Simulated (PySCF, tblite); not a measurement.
# N2H4: fragmentation of the cation, part 2 of 2

tblite 0.8.0 and PySCF 2.14.0. Atoms count from 0. The steps go on from the part before.

## 14. Optimising the geometry with GFN2-xTB

This step treats N2H3+, `N=[NH2+]`.

What the job is given:

```
{"job": {"kind": "relax", "xc": "GFN2-xTB", "basis": "xTB"}, "charge": 1, "multiplicity": 1}
N      0.557600    -0.433800     0.241900
N     -0.550300     0.471600     0.154700
H      1.028400    -0.575900    -0.645300
H     -0.204700     1.421700     0.328200
H     -1.011500     0.460500    -0.718000
```

Output:

```text
step      E/eV     max force
  0    -182.22778    7.668
  1    -183.26815    3.023
  2    -183.60973    3.714
  3    -184.61111    4.324
  4    -184.90749    2.398
  5    -185.00981    1.045
  6    -185.04777    0.682
  7    -185.06834    0.393
  8    -185.07325    0.143
  9    -185.07416    0.122
 10    -185.07465    0.044
 11    -185.07476    0.034
 12    -185.07486    0.034
 13    -185.07489    0.019
 14    -185.07490    0.006
```

Step by step:

```
step  energy from step 0 (eV)  largest force (eV/Å)
   0                   0.0000                7.6685
   1                  -1.0404                3.0231
   2                  -1.3820                3.7144
   3                  -2.3833                4.3240
   4                  -2.6797                2.3983
   5                  -2.7820                1.0452
   6                  -2.8200                0.6819
   7                  -2.8406                0.3931
   8                  -2.8455                0.1427
   9                  -2.8464                0.1224
  10                  -2.8469                0.0441
  11                  -2.8470                0.0342
  12                  -2.8471                0.0341
  13                  -2.8471                0.0188
  14                  -2.8471                0.0065
```

Close pairs (by a distance rule), those that changed most:

```
 bond  before (Å)  after (Å)  change (Å)
N0–N1       1.433      1.199      -0.234
N1–H4       0.987      1.044      +0.057
N0–H2       1.014      1.034      +0.020
N1–H3       1.026      1.039      +0.014
```

The final coordinates are the input of the step that follows.

## 15. Vibrational analysis with GFN2-xTB

What the job is given:

```
{"job": {"kind": "ir", "xc": "GFN2-xTB", "basis": "xTB"}, "charge": 1, "multiplicity": 1}
N      0.697637    -0.104310     0.099143
N     -0.288419     0.562346    -0.045527
H      0.865329    -0.900793    -0.539040
H     -0.423985     1.353755     0.614460
H     -1.030979     0.433091    -0.767521
```

Output:

```text
mode    cm-1     km/mol
  1    1017.3    128.15
  2    1052.5    104.36
  3    1089.9    174.75
  4    1272.5     57.04
  5    1412.8     43.29
  6    1765.9     10.15
  7    2982.9     19.11
  8    3069.2    104.17
  9    3141.1     71.59
ZPE 100.512  H(298)-E 110.720  G(298)-E 42.925 kJ/mol  S 227.39 J/(mol K)
```

The strongest bands and the atoms that carry them (share of the mass-weighted mode):

```
cm⁻¹  km/mol                               atoms
1017   128.2           H4 50 %, N1 22 %, H3 18 %
1052   104.4           H2 48 %, H3 26 %, H4 21 %
1090   174.8                    H2 55 %, H3 37 %
1272    57.0  H2 38 %, H4 17 %, N0 16 %, N1 16 %
1413    43.3                    H3 48 %, H4 47 %
2983    19.1                             H4 93 %
3069   104.2                             H3 93 %
3141    71.6                             H2 92 %
```

## 16. Optimising the geometry at PBE0-D3(BJ)/def2-SVP

This step treats N₂H₃+, `N=[NH2+]`.

What the job is given:

```
{"job": {"xc": "PBE0", "basis": "def2-SVP", "d3": "d3bj", "grid": 1, "kind": "geom"}, "charge": 1, "multiplicity": 1}
N      0.697637    -0.104310     0.099143
N     -0.288419     0.562346    -0.045527
H      0.865329    -0.900793    -0.539040
H     -0.423985     1.353755     0.614460
H     -1.030979     0.433091    -0.767521
```

Output:

```text
step   0  E = -110.73948480  max force = 0.029520
step   1  E = -110.74152219  max force = 0.004999
step   2  E = -110.74160961  max force = 0.001173
step   3  E = -110.74161177  max force = 0.000161
optimisation converged
```

Wall time 1.5 s (1 thread of Arm Neoverse V1, shared host).

Relaxation path:

```
step  energy from step 0 (eV)  largest force component (eV/Å)
   0                   0.0000                          1.5180
   1                  -0.0554                          0.2571
   2                  -0.0578                          0.0603
   3                  -0.0579                          0.0083
```

Distances of close pairs at the start and the end, largest changes first:

```
 bond  before (Å)  after (Å)  change (Å)
N0–N1       1.199      1.216      +0.017
N0–H2       1.034      1.039      +0.004
N1–H4       1.044      1.040      -0.004
N1–H3       1.039      1.037      -0.002
```

The final coordinates are the input of the step that follows.

```
                         at the end point                  value
  point group (found at 0.08 Å tolerance)                     Cs
rotational constants (GHz, main isotopes)  210.0, 35.995, 30.727
```

## 17. Harmonic vibrations (N₂H₃+): PBE0-D3(BJ)/def2-SVP

What the job is given:

```
{"job": {"xc": "PBE0", "basis": "def2-SVP", "d3": "d3bj", "grid": 2, "kind": "hessian"}, "charge": 1, "multiplicity": 1}
N      0.729389    -0.101395     0.129402
N     -0.275808     0.562438    -0.037386
H      0.795810    -0.873930    -0.561829
H     -0.438019     1.361861     0.603158
H     -0.991443     0.394749    -0.772954
```

Output:

```text
coarse grid: 3984 points
cycle   1  E = -110.7034656921  dE =  5.579e-01  |g| = 3.534e-01  |ddm| = 2.127e+00
cycle   2  E = -110.6869835671  dE =  1.648e-02  |g| = 4.921e-01  |ddm| = 5.932e-01
cycle   3  E = -110.7338686391  dE = -4.689e-02  |g| = 1.093e-01  |ddm| = 3.392e-01
cycle   4  E = -110.7360587051  dE = -2.190e-03  |g| = 3.570e-02  |ddm| = 9.718e-02
cycle   5  E = -110.7363438298  dE = -2.851e-04  |g| = 2.790e-03  |ddm| = 3.083e-02
cycle   6  E = -110.7363455197  dE = -1.690e-06  |g| = 3.381e-04  |ddm| = 2.353e-03
final grid: 38104 points
cycle   7  E = -110.7416050719  dE = -1.128e-05  |g| = 4.421e-03  |ddm| = 9.235e-03
cycle   8  E = -110.7416056508  dE = -5.789e-07  |g| = 4.215e-03  |ddm| = 6.688e-03
cycle   9  E = -110.7416095364  dE = -3.886e-06  |g| = 5.795e-04  |ddm| = 3.137e-03
cycle  10  E = -110.7416096014  dE = -6.501e-08  |g| = 1.727e-04  |ddm| = 4.903e-04
cycle  11  E = -110.7416096075  dE = -6.032e-09  |g| = 9.851e-06  |ddm| = 1.057e-04
cycle  12  E = -110.7416096075  dE = -2.271e-11  |g| = 1.163e-06  |ddm| = 1.342e-05
converged SCF energy = -110.7416096075

mode    cm-1
  1    1095.5
  2    1187.3
  3    1269.1
  4    1460.4
  5    1632.4
  6    1831.4
  7    3312.8
  8    3388.3
  9    3444.3
ZPE 111.381  H(298)-E 121.469  G(298)-E 53.739 kJ/mol  S 227.17 J/(mol K)
```


Zero-point energy 111.38 kJ/mol (xTB gave 100.51).

## 18. Single point (N2H3+): wB97X-D3(BJ)/def2-TZVP

Geometry: PBE0-D3(BJ)/def2-SVP.

What the job is given:

```
{"job": {"kind": "sp", "xc": "wB97X", "basis": "def2-TZVP", "d3": "d3bj", "grid": 2}, "charge": 1, "multiplicity": 1}
N      0.729389    -0.101395     0.129402
N     -0.275808     0.562438    -0.037386
H      0.795810    -0.873930    -0.561829
H     -0.438019     1.361861     0.603158
H     -0.991443     0.394749    -0.772954
```

Output:

```text
coarse grid: 3984 points
cycle   1  E = -110.9739906479  dE =  5.790e-01  |g| = 4.896e-01  |ddm| = 1.499e+00
cycle   2  E = -111.0017462130  dE = -2.776e-02  |g| = 4.539e-01  |ddm| = 4.555e-01
cycle   3  E = -111.0355070553  dE = -3.376e-02  |g| = 8.609e-02  |ddm| = 1.954e-01
cycle   4  E = -111.0366497943  dE = -1.143e-03  |g| = 3.761e-02  |ddm| = 5.652e-02
cycle   5  E = -111.0369192241  dE = -2.694e-04  |g| = 3.307e-03  |ddm| = 2.236e-02
cycle   6  E = -111.0369241148  dE = -4.891e-06  |g| = 1.125e-03  |ddm| = 4.698e-03
final grid: 38104 points
cycle   7  E = -111.0273388079  dE = -2.219e-05  |g| = 1.786e-03  |ddm| = 1.031e-02
cycle   8  E = -111.0273393128  dE = -5.049e-07  |g| = 1.355e-03  |ddm| = 1.603e-03
cycle   9  E = -111.0273396081  dE = -2.952e-07  |g| = 3.587e-04  |ddm| = 6.857e-04
cycle  10  E = -111.0273396406  dE = -3.259e-08  |g| = 1.981e-04  |ddm| = 2.767e-04
cycle  11  E = -111.0273396492  dE = -8.535e-09  |g| = 3.103e-05  |ddm| = 1.561e-04
converged SCF energy = -111.0273396492
```

Run time: 0.85 s. Hardware: 1 thread of Arm Neoverse V1, shared host.

## 19. Relaxing the molecule with GFN2-xTB

This step treats N₂H₂+ (doublet), labelled `[N]=[NH2+]` (the label fixes atoms and charge, not where charge and spin sit).

What the job is given:

```
{"job": {"kind": "relax", "xc": "GFN2-xTB", "basis": "xTB"}, "charge": 1, "multiplicity": 2}
N      0.557600    -0.433800     0.241900
N     -0.550300     0.471600     0.154700
H     -0.184800     1.399400     0.352000
H     -1.010800     0.479000    -0.749900
```

Output:

```text
step      E/eV     max force
  0    -166.72994   10.471
  1    -168.56643    3.759
  2    -168.77036    2.559
  3    -169.06494    0.602
  4    -169.07232    0.266
  5    -169.07449    0.097
  6    -169.07477    0.076
  7    -169.07508    0.080
  8    -169.07525    0.053
  9    -169.07529    0.014
 10    -169.07529    0.003
```

The steps of the relaxation:

```
step  energy from step 0 (eV)  largest force (eV/Å)
   0                   0.0000               10.4705
   1                  -1.8365                3.7588
   2                  -2.0404                2.5591
   3                  -2.3350                0.6016
   4                  -2.3424                0.2656
   5                  -2.3445                0.0965
   6                  -2.3448                0.0759
   7                  -2.3451                0.0799
   8                  -2.3453                0.0533
   9                  -2.3453                0.0145
  10                  -2.3453                0.0030
```

Distances of close pairs at the start and the end, largest changes first:

```
 bond  before (Å)  after (Å)  change (Å)
N0–N1       1.433      1.162      -0.272
N1–H3       1.015      1.058      +0.042
N1–H2       1.017      1.058      +0.041
```

The next job starts from the end point, and lists it.

## 20. Vibrational analysis with GFN2-xTB

What the job is given:

```
{"job": {"kind": "ir", "xc": "GFN2-xTB", "basis": "xTB"}, "charge": 1, "multiplicity": 2}
N      0.406075    -0.412021     0.274309
N     -0.293408     0.474577     0.001141
H     -0.230004     1.436297     0.436744
H     -1.070853     0.417407    -0.713535
```

Output:

```text
mode    cm-1     km/mol
  1     926.2     31.57
  2     955.9    280.87
  3    1260.8    112.43
  4    1894.7      9.60
  5    2745.4    201.51
  6    2819.4     99.62
ZPE 63.416  H(298)-E 73.612  G(298)-E 6.842 kJ/mol  S 223.95 J/(mol K)
```

The strongest bands and the atoms that carry them (share of the mass-weighted mode):

```
cm⁻¹  km/mol                      atoms
 926    31.6  H3 36 %, H2 36 %, N1 19 %
 956   280.9  H2 37 %, H3 37 %, N1 24 %
1261   112.4           H2 48 %, H3 48 %
1895     9.6           N0 52 %, N1 47 %
2745   201.5           H2 47 %, H3 45 %
2819    99.6           H3 49 %, H2 48 %
```

## 21. Relaxing the molecule at PBE0-D3(BJ)/def2-SVP

This step treats N2H2+ (doublet), labelled `[N]=[NH2+]` (the label fixes atoms and charge, not where charge and spin sit).

What the job is given:

```
{"job": {"xc": "PBE0", "basis": "def2-SVP", "d3": "d3bj", "grid": 1, "kind": "geom"}, "charge": 1, "multiplicity": 2}
N      0.406075    -0.412021     0.274309
N     -0.293408     0.474577     0.001141
H     -0.230004     1.436297     0.436744
H     -1.070853     0.417407    -0.713535
```

Output:

```text
step   0  E = -110.08010026  max force = 0.055322
step   1  E = -110.08247649  max force = 0.008395
step   2  E = -110.08269490  max force = 0.001552
step   3  E = -110.08269789  max force = 0.000027
optimisation converged
```

It took 1.9 s on 1 thread of Arm Neoverse V1, shared host.

Step by step:

```
step  energy from step 0 (eV)  largest force component (eV/Å)
   0                   0.0000                          2.8448
   1                  -0.0647                          0.4317
   2                  -0.0706                          0.0798
   3                  -0.0707                          0.0014
```

Close pairs (by a distance rule), those that changed most:

```
 bond  before (Å)  after (Å)  change (Å)
N0–N1       1.162      1.196      +0.034
N1–H2       1.058      1.052      -0.006
N1–H3       1.058      1.052      -0.006
```

The final coordinates are the input of the step that follows.

```
                         at the end point                  value
  point group (found at 0.08 Å tolerance)                    C2v
rotational constants (GHz, main isotopes)  309.2, 40.550, 35.848
                                     ⟨S²⟩                  0.761
```

## 22. Harmonic vibrations (N₂H₂+ (doublet)): PBE0-D3(BJ)/def2-SVP

What the job is given:

```
{"job": {"xc": "PBE0", "basis": "def2-SVP", "d3": "d3bj", "grid": 2, "kind": "hessian"}, "charge": 1, "multiplicity": 2}
N      0.406242    -0.412133     0.275235
N     -0.313397     0.500714    -0.006271
H     -0.207073     1.438879     0.456689
H     -1.073505     0.391218    -0.724682
```

Output:

```text
coarse grid: 3368 points
cycle   1  E = -110.0332057731  dE =  5.553e-01  |g| = 2.674e-01  |ddm| = 1.446e+00
cycle   2  E = -110.0454742999  dE = -1.227e-02  |g| = 2.745e-01  |ddm| = 4.510e-01
cycle   3  E = -110.0716246830  dE = -2.615e-02  |g| = 1.072e-01  |ddm| = 2.156e-01
cycle   4  E = -110.0760195760  dE = -4.395e-03  |g| = 3.385e-02  |ddm| = 9.967e-02
cycle   5  E = -110.0766442228  dE = -6.246e-04  |g| = 5.486e-03  |ddm| = 3.713e-02
cycle   6  E = -110.0767075363  dE = -6.331e-05  |g| = 2.451e-03  |ddm| = 1.086e-02
cycle   7  E = -110.0767353303  dE = -2.779e-05  |g| = 9.789e-04  |ddm| = 9.616e-03
cycle   8  E = -110.0767402430  dE = -4.913e-06  |g| = 1.645e-04  |ddm| = 5.421e-03
final grid: 32728 points
cycle   9  E = -110.0826992893  dE = -1.018e-05  |g| = 2.214e-03  |ddm| = 5.346e-03
cycle  10  E = -110.0826993906  dE = -1.014e-07  |g| = 2.354e-03  |ddm| = 3.364e-03
cycle  11  E = -110.0827014395  dE = -2.049e-06  |g| = 7.048e-04  |ddm| = 1.656e-03
cycle  12  E = -110.0827016659  dE = -2.264e-07  |g| = 8.372e-05  |ddm| = 6.205e-04
cycle  13  E = -110.0827016737  dE = -7.762e-09  |g| = 2.812e-05  |ddm| = 1.147e-04
cycle  14  E = -110.0827016760  dE = -2.258e-09  |g| = 1.351e-05  |ddm| = 7.422e-05
cycle  15  E = -110.0827016768  dE = -7.992e-10  |g| = 4.374e-06  |ddm| = 5.517e-05
cycle  16  E = -110.0827016769  dE = -9.922e-11  |g| = 7.467e-07  |ddm| = 2.434e-05
converged SCF energy = -110.0827016769

mode    cm-1
  1     992.8
  2    1064.0
  3    1496.6
  4    1835.2
  5    3156.1
  6    3261.5
ZPE 70.616  H(298)-E 80.723  G(298)-E 13.907 kJ/mol  S 224.10 J/(mol K)
```


Zero-point energy 70.62 kJ/mol (xTB gave 63.42).

## 23. Single point (N₂H₂+ (doublet)): wB97X-D3(BJ)/def2-TZVP

Geometry: PBE0-D3(BJ)/def2-SVP.

What the job is given:

```
{"job": {"kind": "sp", "xc": "wB97X", "basis": "def2-TZVP", "d3": "d3bj", "grid": 2}, "charge": 1, "multiplicity": 2}
N      0.406242    -0.412133     0.275235
N     -0.313397     0.500714    -0.006271
H     -0.207073     1.438879     0.456689
H     -1.073505     0.391218    -0.724682
```

Output:

```text
coarse grid: 3368 points
cycle   1  E = -110.2967740383  dE =  5.452e-01  |g| = 3.612e-01  |ddm| = 1.035e+00
cycle   2  E = -110.3393438356  dE = -4.257e-02  |g| = 3.030e-01  |ddm| = 3.588e-01
cycle   3  E = -110.3683601553  dE = -2.902e-02  |g| = 7.548e-02  |ddm| = 1.418e-01
cycle   4  E = -110.3704710426  dE = -2.111e-03  |g| = 2.957e-02  |ddm| = 5.149e-02
cycle   5  E = -110.3709531209  dE = -4.821e-04  |g| = 6.190e-03  |ddm| = 2.255e-02
cycle   6  E = -110.3710353496  dE = -8.223e-05  |g| = 2.947e-03  |ddm| = 8.912e-03
cycle   7  E = -110.3710680173  dE = -3.267e-05  |g| = 1.585e-03  |ddm| = 6.269e-03
cycle   8  E = -110.3710810629  dE = -1.305e-05  |g| = 4.891e-04  |ddm| = 5.348e-03
cycle   9  E = -110.3710821642  dE = -1.101e-06  |g| = 1.145e-04  |ddm| = 1.828e-03
final grid: 32728 points
cycle  10  E = -110.3624910448  dE = -1.910e-05  |g| = 9.923e-04  |ddm| = 7.692e-03
cycle  11  E = -110.3624916157  dE = -5.709e-07  |g| = 5.227e-04  |ddm| = 1.027e-03
cycle  12  E = -110.3624917488  dE = -1.332e-07  |g| = 2.957e-04  |ddm| = 3.510e-04
cycle  13  E = -110.3624918238  dE = -7.497e-08  |g| = 1.530e-04  |ddm| = 2.237e-04
cycle  14  E = -110.3624918585  dE = -3.473e-08  |g| = 7.998e-05  |ddm| = 1.581e-04
cycle  15  E = -110.3624918861  dE = -2.756e-08  |g| = 3.385e-05  |ddm| = 2.123e-04
cycle  16  E = -110.3624918920  dE = -5.914e-09  |g| = 8.006e-06  |ddm| = 1.274e-04
converged SCF energy = -110.3624918920
```

Wall time 1.5 s (1 thread of Arm Neoverse V1, shared host).

## 24. Fragmentation of the cation: wB97X-D3(BJ)/def2-TZVP

This step combines the energies above: geometries from PBE0-D3(BJ)/def2-SVP, zero-point and thermal terms from PBE0-D3(BJ)/def2-SVP.

What the job is given:

```
{"job": {"kind": "ms", "cap": 8, "geom": {"xc": "PBE0", "basis": "def2-SVP", "d3": "d3bj", "grid": 1}, "hess": 1, "level": {"xc": "wB97X", "basis": "def2-TZVP", "d3": "d3bj"}}, "charge": 0, "multiplicity": 1}
N      0.541370    -0.427655     0.247175
N     -0.539531     0.462981     0.177760
H      0.203706    -1.334289     0.560684
H      1.010997    -0.568330    -0.648480
H     -0.202234     1.407059     0.348773
H     -1.008263     0.464329    -0.729341
```

Output (the driver's rows laid out field by field):

```text
fragmentation thresholds of the radical cation, wB97X-D3(BJ)/def2-TZVP // PBE0-D3(BJ)/def2-SVP

row 1
  mz                      31
  route                   bond cut
  ion                     formula H3N2, charge 1, multiplicity 1, smiles N=[NH2+], kept yes, pieces 1, point_group Cs
  lost                    formula H, charge 0, multiplicity 2, smiles [H], kept yes, pieces 1
  threshold_ev            11.1227
  electronic_ev           11.4284
  enthalpy                1078.47

row 2
  mz                      30
  route                   H2 lost
  ion                     formula H2N2, charge 1, multiplicity 2, smiles [N]=[NH2+], kept yes, pieces 1, point_group C2v
  lost                    formula H2, charge 0, multiplicity 1, smiles [H][H], kept yes, pieces 1, point_group Dinfh
  threshold_ev            10.6644
  electronic_ev           11.1211
  enthalpy                1036.76
```

Wall time 72 s (1 thread of Arm Neoverse V1, shared host).

Some single points behind these values are not shown above.

In short:

```
            quantity     value
 vertical ionisation  10.07 eV
adiabatic ionisation   7.86 eV
```

Thresholds above the neutral molecule, for the routes that were computed (an m/z can be reached lower by another route):

```
m/z         ion    lost     route     eV
 30  [N]=[NH2+]  [H][H]   H2 lost  10.66
 31    N=[NH2+]     [H]  bond cut  11.12
```

## 25. Single point (N2H4): PBE00/def2-SVP

Geometry: PBE0-D3(BJ)/def2-SVP.

What the job is given:

```
{"job": {"kind": "sp", "xc": "PBE00", "basis": "def2-SVP", "grid": 2}, "charge": 0, "multiplicity": 1}
N      0.541370    -0.427655     0.247175
N     -0.539531     0.462981     0.177760
H      0.203706    -1.334289     0.560684
H      1.010997    -0.568330    -0.648480
H     -0.202234     1.407059     0.348773
H     -1.008263     0.464329    -0.729341
```

Output:

```text
KeyError: "LibXCFunctional: name 'PBE00' not found."
```

Hardware: 1 thread of Arm Neoverse V1, shared host.

Why it failed: No functional is called PBE00: the name is misspelt. Cure: type the name correctly.

## 26. Fragmentation of the cation: PBE00/def2-SVP

This step combines the energies above: geometries from PBE0-D3(BJ)/def2-SVP, zero-point and thermal terms from PBE0-D3(BJ)/def2-SVP.

What the job is given:

```
{"job": {"kind": "ms", "cap": 8, "geom": {"xc": "PBE0", "basis": "def2-SVP", "d3": "d3bj", "grid": 1}, "hess": 1, "level": {"xc": "PBE00", "basis": "def2-SVP"}}, "charge": 0, "multiplicity": 1}
N      0.541370    -0.427655     0.247175
N     -0.539531     0.462981     0.177760
H      0.203706    -1.334289     0.560684
H      1.010997    -0.568330    -0.648480
H     -0.202234     1.407059     0.348773
H     -1.008263     0.464329    -0.729341
```

Output:

```text
fragmentation thresholds of the radical cation, PBE00/def2-SVP // PBE0-D3(BJ)/def2-SVP
```

It took 0.04 s on 1 thread of Arm Neoverse V1, shared host.


## 27. Summary of results

This closing draws on all 2 parts.

```
                                              quantity                               value
             strongest single infrared mode (GFN2-xTB)                995 cm⁻¹, 136 km/mol
                          zero-point energy (GFN2-xTB)                       31.8 kcal/mol
                                           point group                                  C2
                  rotational constants (main isotopes)            146.08, 25.00, 24.95 GHz
 vertical ionisation (step 24, wB97X-D3(BJ)/def2-TZVP)                            10.07 eV
adiabatic ionisation (step 24, wB97X-D3(BJ)/def2-TZVP)                             7.86 eV
                                       lowest fragment                  m/z 30 at 10.66 eV
                                                  runs  2 failed, 0 ended on unsound input
```

No mode is imaginary among the 12: a minimum at this level. GFN2-xTB is a fitted tight-binding method: band positions and strengths are rough. Its intensities can rank the bands wrongly. The optimisation took 7 steps and gained 0.016 eV; among the close pairs (by a distance rule), N0–N1 changed most, from 1.425 to 1.402 Å (PBE0/def2-SVP). At wB97X-D3(BJ)/def2-TZVP the lowest of the channels listed gives m/z 30; these are thermochemical thresholds for the fragments as drawn, without barriers or kinetic shifts, and lower isomers or channels can be missing.
